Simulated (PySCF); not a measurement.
# C2H4FNS: the cost of one run

Program: PySCF 2.14.0. Level of theory: levels as typed in each script, gas phase, geometry from GFN2-xTB. These are calculated values, not measurements.

### 1 Where the work starts

SMILES `NC(=S)CF`, 9 atoms, charge 0, spin multiplicity 1.

Bond lengths: N1–C2 1.335 Å, N1–H6 1.008 Å, N1–H7 1.007 Å, C2–S3 1.636 Å, C2–C4 1.505 Å, C4–F5 1.372 Å, C4–H8 1.095 Å, C4–H9 1.095 Å. Angles: C2–N1–H6 121.1°, C2–N1–H7 119.0°, H6–N1–H7 119.8°, N1–C2–S3 123.3°, N1–C2–C4 116.9°, S3–C2–C4 119.8°, C2–C4–F5 111.8°, C2–C4–H8 110.3°, C2–C4–H9 110.3°, F5–C4–H8 107.6°, F5–C4–H9 107.6°, H8–C4–H9 109.2°.

Coordinates:

| atom | x (Å) | y (Å) | z (Å) |
| --- | --- | --- | --- |
| N1 | 0.1692 | -1.4667 | 0.0002 |
| C2 | -0.1771 | -0.1769 | 0.0001 |
| S3 | -1.7307 | 0.3347 | -0.0002 |
| C4 | 0.9423 | 0.8283 | 0.0006 |
| F5 | 2.1734 | 0.2217 | -0.0006 |
| H6 | 1.1377 | -1.7465 | 0.0000 |
| H7 | -0.5541 | -2.1665 | -0.0001 |
| H8 | 0.8860 | 1.4591 | 0.8936 |
| H9 | 0.8850 | 1.4611 | -0.8913 |

### 2 Localised orbitals (r2SCAN/cc-pvdz)

The input, input.py:

```python
import numpy as np
from pyscf import gto, scf, dft, lo
from pyscf.data.elements import chemcore

def solve(mol, dm0=None, hcore=None):
    mf = (dft.UKS if mol.spin else dft.RKS)(mol, xc='r2scan')
    mf.grids.level = 3
    mf = mf.density_fit(auxbasis='def2-universal-jkfit')
    mf.conv_tol, mf.max_cycle = 1e-8, 80
    if hcore is not None:
        mf.get_hcore = lambda *args: hcore
    mf.kernel(dm0)
    if not mf.converged:
        mf = mf.newton().run(mf.mo_coeff, mf.mo_occ, max_cycle=30)
    assert mf.converged, 'SCF not converged'
    return mf

mol = gto.M(atom='''
N      0.16924    -1.46668     0.00024
C     -0.17707    -0.17688     0.00012
S     -1.73070     0.33474    -0.00018
C      0.94233     0.82834     0.00062
F      2.17338     0.22168    -0.00060
H      1.13768    -1.74654     0.00001
H     -0.55413    -2.16655    -0.00008
H      0.88598     1.45906     0.89359
H      0.88498     1.46111    -0.89131
''', basis='cc-pvdz', charge=0, spin=0, verbose=4)
mf = solve(mol)
occ_all = mf.mo_coeff[:, mf.mo_occ > 0]
occ = occ_all[:, chemcore(mol):]
loc = lo.ibo.ibo(mol, occ, iaos=lo.iao.iao(mol, occ_all))
fock, s = mf.get_fock(), mf.get_ovlp()
ortho = lo.orth_ao(mol, 'meta_lowdin')
ortho = lo.vec_lowdin(lo.iao.iao(mol, occ_all), s)
labels = lo.iao.reference_mol(mol).ao_labels(fmt=None)
vir = lo.vvo.livvo(mol, occ_all, mf.mo_coeff[:, mf.mo_occ == 0])
both = np.hstack([loc, vir])
p = (ortho.T @ s @ both) ** 2
pop = np.array([p[[l[0] == a for l in labels]].sum(0) for a in range(mol.natm)])
spd = np.array([[p[[l[0] == a and l[2][-1] == k for l in labels]].sum(0) for k in 'spd'] for a in range(mol.natm)])
eps = np.einsum('pi,pq,qi->i', both, fock, both)
for i in np.argsort(eps):
    top = np.argsort(-pop[:, i])[:3]
    print('%3d %s %9.4f Eh ' % (i + 1, 'occ' if i < loc.shape[1] else 'vir', eps[i]), '  '.join('%s%d %.3f' % (mol.atom_symbol(a), a + 1, pop[a, i]) for a in top))
np.savez('result.npz', c=both, nocc=loc.shape[1], pop=pop, spd=spd, eps=eps, e=mf.e_tot)
```

The run is started by

```sh
$ OMP_NUM_THREADS=1 python input.py
```

Q: Estimate wall time and peak memory on 1 thread of Arm Neoverse V2, shared host.

About 20 s, with a peak of 0.43 GiB.
